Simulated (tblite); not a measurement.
Compound: C5H8N (doublet state).
Atom-mapped SMILES: `[N:1]=[C:2]1[CH2:3][CH2:4][CH2:5][CH2:6]1` (hydrogens: H7, H8 on C3; H9, H10 on C4; H11, H12 on C5; H13, H14 on C6)

Structure used (GFN2-xTB), in Å, numbered top down from 1:
```
atom  x, y, z in Å
N1     1.106    2.280    0.487
C2     0.584    1.203    0.257
C3     1.301   -0.134    0.060
C4     0.201   -1.187    0.121
C5    -1.005   -0.472   -0.481
C6    -0.914    0.931    0.108
H7     2.083   -0.261    0.807
H8     1.767   -0.102   -0.927
H9     0.472   -2.093   -0.421
H10   -0.004   -1.455    1.160
H11   -0.909   -0.428   -1.568
H12   -1.951   -0.957   -0.238
H13   -1.346    0.970    1.111
H14   -1.385    1.702   -0.499
```

Calculated harmonic vibrations of the isolated species, GFN2-xTB (tblite), most abundant isotopes, no scaling. The method is semi-empirical: single wavenumbers can be off by several per cent or more. One conformer, not necessarily the lowest. Open shells enter through the occupations alone, without spin polarisation, and single modes of such species can be off by tens of per cent.

Q: How many normal modes are there?

A: 14 atoms, non-linear: 3N − 6 = 36.

Q: What is the point group of the computed structure, and how do the modes divide by symmetry?

A: C2. The vibrations span 18 a + 18 b.

Q: How many distinct wavenumbers does the calculation give?

A: 36: C2 has no degenerate species.

Q: How many fundamentals are allowed in the infrared by symmetry?

A: 36 of 36: in C2 every mode is allowed. All fundamentals are allowed in the Raman spectrum.

Q: What zero-point energy do the modes add up to?

A: ½Σν̃ = 26058 cm⁻¹ = 74.5 kcal/mol (36 modes), 36.9 kcal/mol of it from above 1550 cm⁻¹.

Q: How far is the lowest real mode excited at 77 K, as a harmonic oscillator?

A: 90.1 cm⁻¹ is a vibrational temperature θ of 130 K. The population of v = 1 over v = 0 is exp(−θ/T) = 0.19, and the mean quantum number is 0.23.

Run time: the GFN2-xTB harmonic vibrations run behind this (14 atoms in its input) took 0.28 s on one thread of Arm Neoverse V1, with a peak memory of 0.17 GiB. The host was shared, so the time is rough.
